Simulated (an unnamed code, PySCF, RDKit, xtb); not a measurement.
**CH4NO+: from the formula to a structure**

Only the formula CH4NO+ is given (charge +1). Aim: find the structure of lowest free energy at 298.15 K, then its properties.

Plan: many cheap relaxations first (GFN2-xTB), then density-functional screening, relaxation at PBE0-D4/def2-TZVP, vibrations and a final energy. The numbers are computed, not measured.

4 further runs of the same task are left out: 4 set aside as unsound or not needed.

## Step 1: Drawing up candidates

A program enumerates the bonding patterns with one Lewis structure each (two rings at most, one unusual centre or charged pair), with their diastereomers. O–O, O–halogen and N–halogen bonds and N–N–N chains are not drawn. That gives 18 candidates.

c018 C1N[OH+]1; c048 C=[NH+]O; c144 CN=[OH+]; c162 [CH][NH2+]O; c235 [CH2+][NH2+][O-]; c324 [CH2+]ON; c326 [CH][NH2+]O (triplet); c331 C[NH+]=O; c336 C[O+]=N; c387 N=C[OH2+]; c582 [CH]O[NH3+] (triplet); c584 [NH3+][C]O; c639 C=N[OH2+]; c698 [NH2+]=CO; c716 [NH3+]C=O; c750 [NH3+][C]O (triplet); c804 [CH]O[NH3+]; c934 C1[NH2+]O1.

Candidates are built by distance geometry, with a force field where one applies, in up to four conformers (letters a to d). 2 starts with atoms placed at random are added, to find patterns that the rules miss.

## Step 2: First filter: tight binding

All 20 starts are relaxed the same way. One of them, c387a (enumerated, embedded by distance geometry and MMFF94), in full:

start.xyz reads:

```xyz
7
c387a
C     -0.294685    -1.276739     1.520782
N     -0.822207    -0.653036     2.375369
O      0.298865    -0.539858     0.468922
H     -1.253111    -1.220478     3.146959
H     -0.210225    -2.409765     1.391109
H     -0.391401    -0.022966     0.097992
H      0.987769     0.028015     0.936344
```

Launch:

```bash
$ xtb start.xyz --gfn 2 --opt --chrg 1
```

The program printed, cut to the lines that bear on the results:

```text
* xtb version 6.7.1
[...]
          :  # basis functions                  16          :
[...]
          :  # electrons                        18          :
[...]
          :  Hamiltonian                  GFN2-xTB          :
[...]
          :  net charge                          1          :
          :  unpaired electrons                  0          :
[...]
   *** convergence criteria satisfied after 9 iterations ***
[...]
   *** GEOMETRY OPTIMIZATION CONVERGED AFTER 33 ITERATIONS ***
[...]
   *** convergence criteria satisfied after 3 iterations ***
[...]
         ::                     SUMMARY                     ::
         :::::::::::::::::::::::::::::::::::::::::::::::::::::
         :: total energy             -10.634482062965 Eh    ::
         :: gradient norm              0.000772660421 Eh/a0 ::
         :: HOMO-LUMO gap              4.109652726484 eV    ::
         ::.................................................::
         :: SCC energy               -10.760034720096 Eh    ::
         :: -> isotropic ES            0.132990348428 Eh    ::
         :: -> anisotropic ES         -0.008189848396 Eh    ::
         :: -> anisotropic XC          0.013364447391 Eh    ::
         :: -> dispersion             -0.001511385321 Eh    ::
         :: repulsion energy           0.125552657131 Eh    ::
         :: add. restraining           0.000000000000 Eh    ::
         :: total charge               1.000000000000 e     ::
         :::::::::::::::::::::::::::::::::::::::::::::::::::::
[...]
         9        2.0000           -0.6317796             -17.1916 (HOMO)
        10                         -0.4807527             -13.0819 (LUMO)
[...]
     #   Z          covCN         q      C6AA      α(0)
     1   6 C        2.677     0.187    23.981     8.014
     2   7 N        1.773    -0.200    26.142     7.571
     3   8 O        2.448    -0.211    17.482     5.647
     4   1 H        0.860     0.256     0.860     1.452
     5   1 H        0.925     0.128     1.548     1.946
     6   1 H        0.802     0.414     0.459     1.065
     7   1 H        0.801     0.425     0.441     1.043
[...]
     #   Z sym  total        # sym  WBO       # sym  WBO       # sym  WBO
 ---------------------------------------------------------------------------
     1   6 C    3.862 --     2 N    2.090     5 H    0.919     3 O    0.838
     2   7 N    3.139 --     1 C    2.090     4 H    0.894
     3   8 O    2.548 --     1 C    0.838     6 H    0.805     7 H    0.793
     4   1 H    0.934 --     2 N    0.894
     5   1 H    0.984 --     1 C    0.919
     6   1 H    0.828 --     3 O    0.805
     7   1 H    0.819 --     3 O    0.793
 ---------------------------------------------------------------------------
[...]
molecular dipole:
                 x           y           z       tot (Debye)
 q only:       -0.250      -1.145       1.812
   full:       -0.372      -1.295       1.579       5.277
molecular quadrupole (traceless):
[...]
          | TOTAL ENERGY              -10.634482062965 Eh   |
          | GRADIENT NORM               0.000772660421 Eh/α |
          | HOMO-LUMO GAP               4.109652726484 eV   |
           -------------------------------------------------
[...]
```

## Step 3: Distinct minima at GFN2-xTB

20 of the 20 relaxations converged; 1 ended on a minimum already found. 19 distinct structures remain:

```tsv
label	start	SMILES after	spin	energy (kcal/mol)	note
c698a	drawn	[NH2+]=CO	singlet	0.0	
c954	random	[NH2+]=CO	singlet	0.6	
c716a	drawn	[NH3+]C=O	singlet	26.0	
c387a	drawn	N=C[OH2+]	singlet	45.4	
c048a	drawn	C=[NH+]O	singlet	47.5	
c377	random	C#[NH+].O	singlet	49.9	fell apart
c584a	drawn	[NH3][C][OH] ‡	singlet	59.3	
c934a	drawn	C1[NH2+]O1	singlet	64.6	
c324a	drawn	[CH2+]ON	singlet	66.0	
c804a	drawn	C#[O+].N	singlet	68.8	fell apart
c639a	drawn	C=N[OH2+]	singlet	73.9	
c331a	drawn	C[NH+]=O	singlet	77.5	
c144a	drawn	CN=[OH+]	singlet	79.0	
c018a	drawn	C1N[OH+]1	singlet	79.7	
c336a	drawn	C[O+]=N	singlet	100.0	
c750a	drawn	[NH3+][C]O	triplet	117.4	
c582a	drawn	[CH][O].[NH3] ‡	triplet	140.3	fell apart
c162a	drawn	[CH][NH2+]O	singlet	142.1	
c326a	drawn	[CH][NH2+]O	triplet	169.3
```

‡ marks the bonded skeleton alone, with all bonds drawn single: no Lewis structure was assigned that passes a check against the bond lengths.

GFN2-xTB has no spin polarisation, so it can't rank spin states and is rough for open shells.

## Step 4: Single points on the low minima

A choice of the minima (the low ones first, few conformers of a pattern, up to a cap) and the lowest that fell apart get a single point at r2SCAN-D4/def2-SVP on the tight-binding geometry, and one at HF/STO-3G for comparison. The lowest singlets are also tried as triplets at the same geometry (label ending in t). The first, c698a:

input.yaml reads:

```yaml
crystal:
  periodic: [false, false, false]
  atoms:
    - {symbol: C, position_ang: [-0.331736, -0.541424, 1.002318]}
    - {symbol: N, position_ang: [-0.392675, -0.787071, 2.270535]}
    - {symbol: O, position_ang: [0.069545, -1.327493, 0.097384]}
    - {symbol: H, position_ang: [-0.109419, -1.679421, 2.671625]}
    - {symbol: H, position_ang: [-0.729984, -0.092238, 2.928568]}
    - {symbol: H, position_ang: [-0.651385, 0.436910, 0.635433]}
    - {symbol: H, position_ang: [0.372259, -2.223320, 0.349380]}
basis:
  gaussian:
    orbitals: def2-SVP
total_charge: 1
magnetization:
  spin_polarized: false
  initial_magnetization: 0
hamiltonian:
  xc: {name: r2SCAN}
  dispersion: d4
scf:
  lower_state_search: "off"
```

Launch:

```bash
$ dft run input.yaml --threads 2 --pin off --max-ram 4350MiB --events-out events.jsonl --progress --plain --runs-dir runs
```

The program printed, cut to the lines that bear on the results:

```text
Warning: RAYON_NUM_THREADS=2 ignored (pool sized by the plan → 2); use --threads N
Functional definition: r2SCAN
  name "r2SCAN"
[...]
705 factors; their error is unknown
[...]
mean field -4626.00090054 eV, -170.0023974788 hartree, gradient 1.2e-6 eV, S^2 0.000000; 0 other end points of the search recorded, 0 dependent functions left out
reference -4626.00090710 eV, -170.0023977198 hartree; 12, 12 occupied and 50, 50 virtual orbitals, 705 factors
Total energy: -4626.01421451 eV, -170.0028867582 hartree
Checks for a lower state left out: stability, starts, cluster_reference, orbital_swaps, neighbouring_geometries, increment
```

It took 1.4 s on 2 threads of Intel Xeon at 2.50GHz (Skylake/Cascade Lake), shared host.

Relative energies in kcal/mol, each column from its lowest structure that stays in one piece:

```tsv
label	SMILES	spin	GFN2-xTB	HF/STO-3G	r2SCAN-D4/def2-SVP
c954	[NH2+]=CO	singlet	0.6	0.0	0.0
c698a	[NH2+]=CO	singlet	0.0	3.4	3.5
c716a	[NH3+]C=O	singlet	26.0	8.9	20.6
c377	C#[NH+].O	singlet	49.9	51.6	43.4
c387a	N=C[OH2+]	singlet	45.4	39.1	51.1
c716at	[NH3+]C=O	triplet	–	–	123.5
c954t	[NH2+]=CO	triplet	–	–	127.4
```

## Step 5: Third filter: density-functional geometries

3 candidates are relaxed at PBE0-D4/def2-TZVP (chosen among the lowest in one piece). The first, c954:

input.yaml reads:

```yaml
crystal:
  periodic: [false, false, false]
  atoms:
    - {symbol: C, position_ang: [0.740795, 0.076177, 0.201658]}
    - {symbol: "N", position_ang: [1.374953, 1.193351, 0.320048]}
    - {symbol: O, position_ang: [1.380256, -0.998848, -0.058860]}
    - {symbol: H, position_ang: [2.387896, 1.213118, 0.205239]}
    - {symbol: H, position_ang: [0.905172, 2.067593, 0.525787]}
    - {symbol: H, position_ang: [-0.344345, 0.078530, 0.329821]}
    - {symbol: H, position_ang: [0.866892, -1.822470, -0.140833]}
basis:
  gaussian:
    orbitals: def2-TZVP
total_charge: 1
hamiltonian:
  xc: pbe0
  dispersion: d4
scf:
  lower_state_search: off
relax:
  f_tol: 0.003
```

Launch:

```bash
$ dft run input.yaml --threads 2 --pin off --max-ram 4350MiB --events-out events.jsonl --progress --plain --runs-dir runs
```

The program printed, cut to the lines that bear on the results:

```text
Warning: RAYON_NUM_THREADS=2 ignored (pool sized by the plan → 2); use --threads N
[...]
Functional definition: PBE0
  name "PBE0"
[...]
662 factors; their error is unknown
[...]
mean field -4628.86950271 eV, -170.1078166641 hartree, gradient 3.5e-6 eV, S^2 0.000000; 0 other end points of the search recorded, 0 dependent functions left out
[...]
reference -4628.86952231 eV, -170.1078173846 hartree; 12, 12 occupied and 105, 105 virtual orbitals, 662 factors
relax step   1: F+E_penalty+E_count = -4628.91518266 eV  Δ(F+E_penalty+E_count) = +0.000e0 eV  max|allowed force component| = 5.867e-1 eV/Å  Δτ_max = 0.0000 Å  (15 SCF iters, accepted)
[...]
relax step   6: F+E_penalty+E_count = -4628.93259533 eV  Δ(F+E_penalty+E_count) = -7.808e-6 eV  max|allowed force component| = 4.650e-3 eV/Å  Δτ_max = 0.0014 Å  (22 SCF iters, accepted)
[...]
relax step   7: F+E_penalty+E_count = -4628.93259557 eV  Δ(F+E_penalty+E_count) = -2.387e-7 eV  max|allowed force component| = 2.958e-4 eV/Å  Δτ_max = 0.0001 Å  (21 SCF iters, accepted)
Total energy: -4628.93261509 eV, -170.1101360015 hartree
Atom 0 at     0.746288     0.074752     0.200866 Å, force     0.000021    -0.000241    -0.000072 eV/Å
Atom 1 at     1.384647     1.186188     0.317815 Å, force     0.000074     0.000296     0.000051 eV/Å
Atom 2 at     1.396049    -0.999119    -0.060654 Å, force    -0.000079    -0.000013     0.000018 eV/Å
Atom 3 at     2.392861     1.224439     0.206199 Å, force    -0.000115    -0.000016    -0.000014 eV/Å
Atom 4 at     0.891169     2.044382     0.523768 Å, force     0.000099    -0.000103     0.000005 eV/Å
Atom 5 at    -0.335461     0.064326     0.325920 Å, force    -0.000042    -0.000002    -0.000016 eV/Å
Atom 6 at     0.836065    -1.787516    -0.131055 Å, force     0.000042     0.000079     0.000028 eV/Å
Dipole moment:    -0.342307     0.202398     0.075065 e Å
Checks for a lower state left out: stability, starts, cluster_reference, orbital_swaps, neighbouring_geometries, increment
```

Run time: 15 s. Hardware: 2 threads of Intel Xeon at 2.50GHz (Skylake/Cascade Lake), shared host.

Energy change by step (eV): 0.0000, -0.0110, -0.0173, -0.0172, -0.0174, -0.0174, -0.0174.

After the run. Bond lengths: C1–N2 1.287 Å, C1–O3 1.282 Å, N2–H4 1.015 Å, N2–H5 1.011 Å, C1–H6 1.089 Å, O3–H7 0.970 Å. Angles: N2–C1–O3 119.4°, C1–N2–H4 121.0°, C1–N2–H5 120.6°, N2–C1–H6 119.4°, O3–C1–H6 121.3°, C1–O3–H7 113.8°, H4–N2–H5 118.4°.

## Step 6: Ranking at PBE0-D4/def2-TZVP

```tsv
label	spin	r2SCAN-D4/def2-SVP (kcal/mol)	PBE0-D4/def2-TZVP, relaxed (kcal/mol)	time
c954	singlet	0.0	0.0	15 s
c698a	singlet	3.5	3.3	12 s
c716a	singlet	20.6	20.4	21 s
```

c954: Bond lengths: C1–N2 1.287 Å, C1–O3 1.282 Å, N2–H4 1.015 Å, N2–H5 1.011 Å, C1–H6 1.089 Å, O3–H7 0.970 Å. Angles: N2–C1–O3 119.4°, C1–N2–H4 121.0°, C1–N2–H5 120.6°, N2–C1–H6 119.4°, O3–C1–H6 121.3°, C1–O3–H7 113.8°, H4–N2–H5 118.4°.

c698a: Bond lengths: C1–N2 1.292 Å, C1–O3 1.278 Å, N2–H4 1.014 Å, N2–H5 1.013 Å, C1–H6 1.087 Å, O3–H7 0.972 Å. Angles: N2–C1–O3 126.6°, C1–N2–H4 123.5°, C1–N2–H5 119.5°, N2–C1–H6 119.1°, O3–C1–H6 114.3°, C1–O3–H7 116.4°, H4–N2–H5 116.9°.

c716a: Bond lengths: C1–N2 1.553 Å, C1–O3 1.164 Å, N2–H4 1.026 Å, N2–H5 1.026 Å, N2–H6 1.026 Å, C1–H7 1.097 Å. Angles: N2–C1–O3 118.1°, C1–N2–H4 111.3°, C1–N2–H5 108.3°, C1–N2–H6 111.3°, N2–C1–H7 111.5°, O3–C1–H7 130.4°, H4–N2–H5 109.1°, H4–N2–H6 107.8°, H5–N2–H6 109.1°.

## Step 7: Harmonic analysis of the finalists

The lowest few in one piece go on as finalists. Harmonic vibrations at PBE0-D4/def2-TZVP test each finalist and give the zero-point energy and the thermal terms. The first, c954:

input.yaml reads:

```yaml
crystal:
  periodic: [false, false, false]
  atoms:
    - {symbol: C, position_ang: [0.746288, 0.074752, 0.200866]}
    - {symbol: "N", position_ang: [1.384647, 1.186188, 0.317815]}
    - {symbol: O, position_ang: [1.396049, -0.999119, -0.060654]}
    - {symbol: H, position_ang: [2.392861, 1.224439, 0.206199]}
    - {symbol: H, position_ang: [0.891169, 2.044382, 0.523768]}
    - {symbol: H, position_ang: [-0.335461, 0.064326, 0.325920]}
    - {symbol: H, position_ang: [0.836065, -1.787516, -0.131055]}
basis:
  gaussian:
    orbitals: def2-TZVP
total_charge: 1
hamiltonian:
  xc: pbe0
  dispersion: d4
scf:
  lower_state_search: off
phonons: {}
```

Launch:

```bash
$ dft run input.yaml --threads 2 --pin off --max-ram 4350MiB --events-out events.jsonl --progress --plain --runs-dir runs
```

The program printed, cut to the lines that bear on the results:

```text
Warning: RAYON_NUM_THREADS=2 ignored (pool sized by the plan → 2); use --threads N
[... 2 set-up lines as earlier in the session ...]
[...]
662 factors; their error is unknown
[...]
mean field -4628.88684906 eV, -170.1084541309 hartree, gradient 3.8e-6 eV, S^2 0.000000; 0 other end points of the search recorded, 0 dependent functions left out
[...]
reference -4628.88686859 eV, -170.1084548484 hartree; 12, 12 occupied and 105, 105 virtual orbitals, 662 factors
[...]
662 factors; their error is unknown
mean field -4628.88658666 eV, -170.1084444879 hartree, gradient 3.1e-6 eV, S^2 0.000000; 0 other end points of the search recorded, 0 dependent functions left out
[...]
reference -4628.88660618 eV, -170.1084452052 hartree; 12, 12 occupied and 105, 105 virtual orbitals, 662 factors
[...]
662 factors; their error is unknown
[...]
Total energy: -4628.93261511 eV, -170.1101360019 hartree
Atom 0 at     0.746288     0.074752     0.200866 Å, force     0.000021    -0.000256    -0.000071 eV/Å
Atom 1 at     1.384647     1.186188     0.317815 Å, force     0.000069     0.000295     0.000048 eV/Å
Atom 2 at     1.396049    -0.999119    -0.060654 Å, force    -0.000088    -0.000034     0.000015 eV/Å
Atom 3 at     2.392861     1.224439     0.206199 Å, force    -0.000107    -0.000014    -0.000015 eV/Å
Atom 4 at     0.891169     2.044382     0.523768 Å, force     0.000096    -0.000092     0.000008 eV/Å
Atom 5 at    -0.335461     0.064326     0.325920 Å, force    -0.000045     0.000001    -0.000016 eV/Å
Atom 6 at     0.836065    -1.787516    -0.131055 Å, force     0.000054     0.000100     0.000030 eV/Å
Dipole moment:    -0.342307     0.202398     0.075065 e Å
Vibrations: 555.06 566.14 713.81 778.63 1081.10 1085.49 1210.53 1364.30 1446.96 1614.61 1796.09 3188.42 3533.46 3656.28 3772.92 cm⁻¹, zero-point energy 1.634346 eV
Checks for a lower state left out: stability, starts, cluster_reference, orbital_swaps, neighbouring_geometries, increment
```

It took 71 s on 2 threads of Intel Xeon at 2.50GHz (Skylake/Cascade Lake), shared host.

## Step 8: Thermal terms of the finalists

At 298.15 K and 1 atm, ideal gas, rigid rotor and harmonic oscillator:

```tsv
label	SMILES	spin	point group	lowest mode (cm⁻¹)	zero-point (kcal/mol)	G − E (kcal/mol)
c954	[NH2+]=CO	singlet	Cs	555	37.7	22.4
c698a	[NH2+]=CO	singlet	Cs	565	37.7	22.4
c716a	[NH3+]C=O	singlet	Cs	126	36.8	21.0
```

## Step 9: Last filter: a higher level

Single points at CCSD(T)/def2-TZVPP on the refined geometries decide the order.

c954, CCSD(T)/def2-TZVPP:

input.yaml, as its differences from that of step 7:

```diff
@@ -11,10 +11,4 @@
 basis:
-  gaussian:
-    orbitals: def2-TZVP
+  gaussian: {orbitals: def2-TZVPP}
 total_charge: 1
-hamiltonian:
-  xc: pbe0
-  dispersion: d4
-scf:
-  lower_state_search: off
-phonons: {}
+correlation: {method: ccsd_t, frozen_orbitals: {C: 1, "N": 1, H: 0, O: 1}}
```

Launch:

```bash
$ dft run input.yaml --threads 2 --pin off --max-ram 4350MiB --events-out events.jsonl --progress --plain --runs-dir runs
```

The program printed, cut to the lines that bear on the results:

```text
Warning: RAYON_NUM_THREADS=2 ignored (pool sized by the plan → 2); use --threads N
Functional definition: HF
  name "HF"
[...]
899 factors; integrals over basis functions are off by at most 1.1e-3 eV
[...]
mean field -4608.25896702 eV, -169.3503934477 hartree, gradient 2.8e-6 eV, S^2 0.000000; 0 other end points of the search recorded, 0 dependent functions left out
3 core orbitals not correlated: weight in the atoms' cores, before any rotation towards them, 1.000 or more for the frozen orbitals, at most 0.000 for the correlated occupied ones
reference -4608.25896702 eV, -169.3503934477 hartree; 9, 9 occupied and 137, 137 virtual orbitals, 899 factors
second order -16.03414462 eV of doubles, -0.00000000 eV of singles
cycle   1  -16.05535120 eV  change   -2.1e-2 eV  update   8.5e-2
[...]
cycle   9  -16.50513551 eV  change   -1.5e-6 eV  update   1.4e-5
perturbative correction -0.64032908 eV, -0.0235316595 hartree
Total energy: -4625.40443160 eV, -169.9804776495 hartree
```

It took 23 s on 2 threads of Intel Xeon at 2.50GHz (Skylake/Cascade Lake), shared host; peak memory 1 GiB.

## Step 10: c698a at CCSD(T)/def2-TZVPP

input.yaml reads:

```yaml
crystal:
  periodic: [false, false, false]
  atoms:
    - {symbol: C, position_ang: [-0.332302, -0.540201, 1.004204]}
    - {symbol: "N", position_ang: [-0.388705, -0.797353, 2.268764]}
    - {symbol: O, position_ang: [0.071673, -1.329217, 0.084003]}
    - {symbol: H, position_ang: [-0.107934, -1.683306, 2.673237]}
    - {symbol: H, position_ang: [-0.728799, -0.089246, 2.907662]}
    - {symbol: H, position_ang: [-0.652577, 0.436224, 0.648540]}
    - {symbol: H, position_ang: [0.365249, -2.210958, 0.368833]}
basis:
  gaussian:
    orbitals: def2-TZVPP
total_charge: 1
correlation:
  method: ccsd_t
  frozen_orbitals: {C: 1, "N": 1, H: 0, O: 1}
```

Launch:

```bash
$ dft run input.yaml --threads 2 --pin off --max-ram 4350MiB --events-out events.jsonl --progress --plain --runs-dir runs
```

The program printed, cut to the lines that bear on the results:

```text
Warning: RAYON_NUM_THREADS=2 ignored (pool sized by the plan → 2); use --threads N
[... 2 set-up lines as earlier in the session ...]
[...]
900 factors; integrals over basis functions are off by at most 8.8e-4 eV
[...]
mean field -4608.12412395 eV, -169.3454380565 hartree, gradient 1.9e-6 eV, S^2 0.000000; 0 other end points of the search recorded, 0 dependent functions left out
3 core orbitals not correlated: weight in the atoms' cores, before any rotation towards them, 1.000 or more for the frozen orbitals, at most 0.000 for the correlated occupied ones
reference -4608.12412395 eV, -169.3454380565 hartree; 9, 9 occupied and 137, 137 virtual orbitals, 900 factors
second order -16.02588218 eV of doubles, -0.00000000 eV of singles
cycle   1  -16.04639669 eV  change   -2.1e-2 eV  update   8.6e-2
[...]
cycle   9  -16.49895282 eV  change    1.7e-7 eV  update   1.5e-5
perturbative correction -0.64155852 eV, -0.0235768408 hartree
Total energy: -4625.26463529 eV, -169.9753402300 hartree
```

Wall time 23 s (2 threads of Intel Xeon at 2.50GHz (Skylake/Cascade Lake), shared host); peak memory 1 GiB.

## Step 11: Putting it together

Energies in kcal/mol from c954; G adds the thermal terms to the CCSD(T)/def2-TZVPP energy. The columns left of the relaxed level are at the tight-binding geometries.

```tsv
label	SMILES	spin	GFN2-xTB	HF/STO-3G	r2SCAN-D4/def2-SVP	PBE0-D4/def2-TZVP	HF/def2-TZVPP	MP2/def2-TZVPP	CCSD(T)/def2-TZVPP	G	share at equilibrium	T1
c954	[NH2+]=CO	singlet	0.0	0.0	0.0	0.0	0.0	0.0	0.0	0.0	99.5 %	0.015
c698a	[NH2+]=CO	singlet	-0.6	3.4	3.5	3.3	3.1	3.3	3.2	3.2	0.5 %	0.015
c716a	[NH3+]C=O	singlet	25.4	8.9	20.6	20.4	22.6	16.9	17.2	15.8	< 0.1 %	0.014
```

Lowest found: c954, `[NH2+]=CO`, a singlet of point group Cs. Bond lengths: C1–N2 1.287 Å, C1–O3 1.282 Å, N2–H4 1.015 Å, N2–H5 1.011 Å, C1–H6 1.089 Å, O3–H7 0.970 Å. Angles: N2–C1–O3 119.4°, C1–N2–H4 121.0°, C1–N2–H5 120.6°, N2–C1–H6 119.4°, O3–C1–H6 121.3°, C1–O3–H7 113.8°, H4–N2–H5 118.4°.

```xyz
7

C     0.7463    0.0748    0.2009
N     1.3846    1.1862    0.3178
O     1.3960   -0.9991   -0.0607
H     2.3929    1.2244    0.2062
H     0.8912    2.0444    0.5238
H    -0.3355    0.0643    0.3259
H     0.8361   -1.7875   -0.1311
```

(Part 1 of 2 ends here.)
